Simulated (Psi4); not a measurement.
**[C3H3]− (SMILES [C-]#CC) at 3 levels**

We compute a comparison of 3 runs (HF/def2-SVP, PBE50/ANO0, r2SCAN/6-311G**) of [C3H3]−. 

The calculation is run with Psi4 1.11.

### Step 1. The molecule

The species is [C3H3]− (6 atoms), meant as a singlet with charge -1. As SMILES, `[C-]#CC`. The coordinates come from a GFN2-xTB relaxation.

Bond lengths: C1–C2 1.228 Å, C2–C3 1.492 Å, C3–H4 1.108 Å, C3–H5 1.108 Å, C3–H6 1.108 Å. Angles: C1–C2–C3 179.7°, C2–C3–H4 112.2°, C2–C3–H5 112.2°, C2–C3–H6 112.2°, H4–C3–H5 106.6°, H4–C3–H6 106.6°, H5–C3–H6 106.6°.

### Step 2. The energy at HF/def2-SVP (run 1)

Input file c3h3.dat:

```
memory 1.6 GB

molecule {
  -1 1
  C      0.201240    -1.998200     0.964310
  C      0.087170    -0.896470     0.432920
  C     -0.044280     0.441560    -0.213210
  H     -0.895410     0.483420    -0.921810
  H      0.860510     0.720060    -0.789080
  H     -0.209240     1.249630     0.526870
  symmetry c1
}

set basis def2-SVP
set puream true
set e_convergence 1e-09
set d_convergence 1e-08
set scf_type pk

e_tot, wfn = energy("hf", return_wfn=True)
oeprop(wfn, "LOWDIN_CHARGES", "QUADRUPOLE", "MAYER_INDICES", title="HF")
```

Run with:

```bash
$ psi4 -i c3h3.dat -o c3h3.out -n 1
```

c3h3.out:

```text
[...]
  Running in c1 symmetry.
[...]
  Nuclear repulsion =   52.046540733745957
[...]
  Multiplicity = 1
[...]
  Nalpha       = 11
  Nbeta        = 11
[...]
    Number of basis functions: 57
[...]
   @RHF iter   1:  -114.99875686322353   -9.01374e-01   7.70158e-03 ADIIS/DIIS
[...]
   @RHF iter  11:  -115.14248755036517   -1.10845e-12   2.64933e-09 DIIS
[...]
    Orbital Energies [Eh]
    ---------------------
    Doubly Occupied:
       1A    -11.070819     2A    -10.932327     3A    -10.923468
       4A     -0.798280     5A     -0.670816     6A     -0.408942
       7A     -0.386782     8A     -0.386720     9A     -0.134880
      10A     -0.098297    11A     -0.098292
[...]
  @RHF Final Energy:  -115.14248755036517
   => Energetics <=
    Nuclear Repulsion Energy =             52.0465407337459567
    One-Electron Energy =                -262.5588105457362076
    Two-Electron Energy =                  95.3697822616250761
    Total Energy =                       -115.1424875503651748
[...]
 Multipole Moments:
 ------------------------------------------------------------------------------------
     Multipole            Electronic (a.u.)      Nuclear  (a.u.)        Total (a.u.)
 ------------------------------------------------------------------------------------
 L = 1.  Multiply by 2.5417464519 to convert [e a0] to [Debye]
 Dipole X            :          0.2024993           -0.4222734           -0.2197741
 Dipole Y            :         -2.0444296            4.2430751            2.1986455
 Dipole Z            :          0.9867633           -2.0479659           -1.0612027
 Magnitude           :                                                    2.4512229
 L = 2.  Multiply by 1.3450342976 to convert [e a0^2] to [Debye ang]
 Quadrupole XX       :        -23.2685110            6.4914327          -16.7770783
 Quadrupole XY       :          9.2117165           -8.5153943            0.6963222
[...]
```

It took 1.6 s on 1 thread of Intel Xeon Platinum 8375C at 2.90GHz (Ice Lake), shared host; peak memory 0.2 GiB.

### Step 3. The energy at PBE50/ANO0 (density fitting, IEF-PCM dichloromethane) (run 2)

Input file c3h3.xyz:

```xyz
6
C3H3
C      0.201240    -1.998200     0.964310
C      0.087170    -0.896470     0.432920
C     -0.044280     0.441560    -0.213210
H     -0.895410     0.483420    -0.921810
H      0.860510     0.720060    -0.789080
H     -0.209240     1.249630     0.526870
```

Input file job.py:

```python
import psi4

psi4.set_memory('1600 MB')
psi4.set_num_threads(1)
psi4.core.set_output_file('output.dat', False)

with open('c3h3.xyz') as f:
    atoms = ''.join(f.readlines()[2:])
m = psi4.geometry('-1 1\n' + atoms + 'symmetry c1\nno_reorient\nno_com')

psi4.set_options({
    'reference': 'rks',
    'dft_nuclear_scheme': 'stratmann',
    'pcm': True,
})
psi4.pcm_helper("""
  Units = Angstrom
  Medium {
    SolverType = IEFPCM
    Solvent = Methylenechloride
  }
  Cavity {
    Type = GePol
    RadiiSet = UFF
    Scaling = False
    Area = 0.5
    Mode = Implicit
  }
""")

e = psi4.energy("pbe50/ANO0")
print(f'pbe50/ANO0 energy: {e:.10f} Eh')
```

Run with:

```bash
$ python job.py
```

output.dat:

```text
[...]
  Running in c1 symmetry.
[...]
  Nuclear repulsion =   52.046540733745957
[...]
  Multiplicity = 1
[...]
  Nalpha       = 11
  Nbeta        = 11
[...]
    Number of basis functions: 57
[...]
   @DF-RKS iter   1:  -115.80644488664743   -7.79302e-01   1.01148e-02 DIIS/ADIIS
[...]
   @DF-RKS iter   8:  -116.02663754298842   -4.17653e-09   1.49028e-07 DIIS
[...]
    Orbital Energies [Eh]
    ---------------------
    Doubly Occupied:
       1A    -10.550372     2A    -10.475862     3A    -10.457259
       4A     -0.826583     5A     -0.724410     6A     -0.488500
       7A     -0.453774     8A     -0.453719     9A     -0.261016
      10A     -0.241851    11A     -0.241838
[...]
  @DF-RKS Final Energy:  -116.02663754298842
   => Energetics <=
    Nuclear Repulsion Energy =             52.0465407337459567
    One-Electron Energy =                -263.1256431660141288
    Two-Electron Energy =                 104.1939106188894471
    DFT Exchange-Correlation Energy =      -9.0274506209747560
    Empirical Dispersion Energy =           0.0000000000000000
    VV10 Nonlocal Energy =                  0.0000000000000000
    PCM Polarization Energy =              -0.1139951086349383
    Total Energy =                       -116.0266375429884249
[...]
 Multipole Moments:
 ------------------------------------------------------------------------------------
     Multipole            Electronic (a.u.)      Nuclear  (a.u.)        Total (a.u.)
 ------------------------------------------------------------------------------------
 L = 1.  Multiply by 2.5417464519 to convert [e a0] to [Debye]
 Dipole X            :         -2.7230861            2.3066753           -0.4164108
 Dipole Y            :         27.3367307          -23.1785303            4.1582004
 Dipole Z            :        -13.1941157           11.1873676           -2.0067481
 Magnitude           :                                                    4.6358458
[...]
```

On the terminal:

```text
pbe50/ANO0 energy: -116.0266375430 Eh
```

Run time: 14 s. Hardware: 1 thread of Intel Xeon Platinum 8375C at 2.90GHz (Ice Lake), shared host; peak memory 0.51 GiB.

### Step 4. Energy and gradient at r2SCAN/6-311G(d,p) (run 3)

Input file input.json:

```json
{
  "schema_name": "qcschema_input",
  "schema_version": 1,
  "molecule": {
    "schema_name": "qcschema_molecule",
    "schema_version": 2,
    "symbols": ["C", "C", "C", "H", "H", "H"],
    "geometry": [0.38028849, -3.77605074, 1.8222818, 0.16472743, -1.69408278, 0.81810023, -0.08367707, 0.83442747, -0.40290851, -1.69207967, 0.9135314, -1.74196844, 1.62612823, 1.36071619, -1.49114509, -0.39540629, 2.36145846, 0.99564],
    "molecular_charge": -1,
    "molecular_multiplicity": 1,
    "fix_symmetry": "c1",
    "fix_com": true,
    "fix_orientation": true
  },
  "driver": "gradient",
  "model": {
    "method": "r2scan",
    "basis": "6-311G**"
  },
  "keywords": {
    "puream": true,
    "e_convergence": 1e-09,
    "d_convergence": 1e-08,
    "scf_type": "pk",
    "dft_radial_points": 99,
    "dft_spherical_points": 590,
    "scf_properties": ["MAYER_INDICES", "DIPOLE", "MULLIKEN_CHARGES"]
  }
}
```

Run with:

```bash
$ psi4 --qcschema input.json -n 1 --memory 1600MB
```

stdout:

```text
[...]
  Running in c1 symmetry.
[...]
  Nuclear repulsion =   52.046540751075206
[...]
  Multiplicity = 1
[...]
  Nalpha       = 11
  Nbeta        = 11
[...]
    Number of basis functions: 72
[...]
   @RKS iter   1:  -115.53486290362306   -2.86079e-01   1.18211e-02 DIIS/ADIIS
[...]
   @RKS iter  11:  -115.97060119786059   -2.94165e-12   7.77333e-09 DIIS
[...]
  @RKS Final Energy:  -115.97060119786059
   => Energetics <=
    Nuclear Repulsion Energy =             52.0465407510752058
    One-Electron Energy =                -263.1187394653641149
    Two-Electron Energy =                 112.5573717127460753
    DFT Exchange-Correlation Energy =     -17.4557741963177584
    Empirical Dispersion Energy =           0.0000000000000000
    VV10 Nonlocal Energy =                  0.0000000000000000
    Total Energy =                       -115.9706011978605886
[...]
 Multipole Moments:
 ------------------------------------------------------------------------------------
     Multipole            Electronic (a.u.)      Nuclear  (a.u.)        Total (a.u.)
 ------------------------------------------------------------------------------------
 L = 1.  Multiply by 2.5417464519 to convert [e a0] to [Debye]
 Dipole X            :         -2.6523696            2.3066754           -0.3456942
 Dipole Y            :         26.6376766          -23.1785302            3.4591464
 Dipole Z            :        -12.8568772           11.1873676           -1.6695096
 Magnitude           :                                                    3.8564829
[...]
  Mulliken Charges: (a.u.)
   Center  Symbol    Alpha    Beta     Spin     Total
       1     C     3.23754  3.23754  0.00000 -0.47508
       2     C     3.21198  3.21198  0.00000 -0.42395
       3     C     3.15475  3.15475  0.00000 -0.30950
       4     H     0.46530  0.46530  0.00000  0.06939
       5     H     0.46520  0.46520  0.00000  0.06960
       6     H     0.46523  0.46523  0.00000  0.06954
   Total alpha = 11.00000, Total beta = 11.00000, Total charge = -1.00000
  Mayer Bond Indices:
[...]
  -Total Gradient:
     Atom            X                  Y                   Z
    ------   -----------------  -----------------  -----------------
       1       -0.003067603274     0.030629578479    -0.014787720829
       2        0.004254803895    -0.043887088928     0.021241843988
       3       -0.001133128415     0.013555645452    -0.006568174806
       4       -0.002393983747    -0.001178893808    -0.001465147108
       5        0.002721876552    -0.000460958952    -0.001040549885
       6       -0.000346531918     0.001002799617     0.002782877204
[...]
```

The result, in JSON:

```text
{
 "driver": "gradient",
 "model": {
  "method": "r2scan",
  "basis": "6-311G**"
 },
 "success": true,
 "return_result": [-0.003067603273758837, 0.030629578478797215, -0.014787720829165574, 0.004254803894888755, -0.04388708892815657, 0.02124184398822046, -0.0011331284149817156, 0.013555645451546017, -0.006568174806275337, -0.0023939837473851144, -0.001178893807715741, -0.0014651471079462908, 0.002721876551903507, -0.0004609589516598109, -0.0010405498850905026, -0.00034653191777952314, 0.0010027996171304288, 0.0027828772041541827],
 "properties": {
  "calcinfo_nbasis": 72,
  "calcinfo_nmo": 72,
  "calcinfo_nalpha": 11,
  "calcinfo_nbeta": 11,
  "calcinfo_natom": 6,
  "nuclear_repulsion_energy": 52.046540751075206,
  "return_energy": -115.97060119786059,
  "return_gradient": [-0.003067603273758837, 0.030629578478797215, -0.014787720829165574, 0.004254803894888755, -0.04388708892815657, 0.02124184398822046, -0.0011331284149817156, 0.013555645451546017, -0.006568174806275337, -0.0023939837473851144, -0.001178893807715741, -0.0014651471079462908, 0.002721876551903507, -0.0004609589516598109, -0.0010405498850905026, -0.00034653191777952314, 0.0010027996171304288, 0.0027828772041541827],
  "scf_one_electron_energy": -263.1187394653641,
  "scf_two_electron_energy": 112.55737171274608,
  "scf_xc_energy": -17.45577419631776,
  "scf_dipole_moment": [-0.34569423548662304, 3.4591463664368796, -1.6695095801297217],
  "scf_total_energy": -115.97060119786059,
  "scf_total_gradient": [-0.003067603273758837, 0.030629578478797215, -0.014787720829165574, 0.004254803894888755, -0.04388708892815657, 0.02124184398822046, -0.0011331284149817156, 0.013555645451546017, -0.006568174806275337, -0.0023939837473851144, -0.001178893807715741, -0.0014651471079462908, 0.002721876551903507, -0.0004609589516598109, -0.0010405498850905026, -0.00034653191777952314, 0.0010027996171304288, 0.0027828772041541827],
  "scf_iterations": 11
 }
}
```

Wall time 26 s (1 thread of Intel Xeon Platinum 8375C at 2.90GHz (Ice Lake), shared host); peak memory 1.1 GiB.

### Step 5. All runs side by side

```tsv
run	level	integrals	integral approximation	SCF convergence threshold	energy (Eh)	HOMO energy (eV)	LUMO energy (eV)	HOMO–LUMO gap (eV)	wall time
1	HF/def2-SVP	pk	none	1e-09	-115.142488	-2.67	9.20	11.87	1.6 s
2	PBE50/ANO0 (density fitting, IEF-PCM dichloromethane)	df	program's default	–	-116.026638	-6.58	4.81	11.39	14 s
3	r2SCAN/6-311G**	pk	none	1e-09	-115.970601	1.16	5.80	4.63	26 s
```

### Step 6. Outcome

| quantity | value |
| --- | --- |
| run 3: total energy | -115.97060 Eh |
| run 3: HOMO energy | 1.16 eV |
| run 3: LUMO energy | 5.80 eV |
| run 3: HOMO–LUMO gap (to an unbound level, set by the basis) | 4.63 eV |
| run 3: largest force on an atom | 2.517 eV/Å |

**Reading.** The HOMO–LUMO gap runs from 4.63 eV (r2SCAN/6-311G**) to 11.87 eV (HF/def2-SVP). The two ends differ in method and basis. The empty levels of an anion lie above zero and hang on the basis. Totals of different functionals can't be ranked against each other. In run 3 the HOMO lies above zero, so the outermost electron may be held by the basis alone. All runs together took 41 s, the longest 26 s.
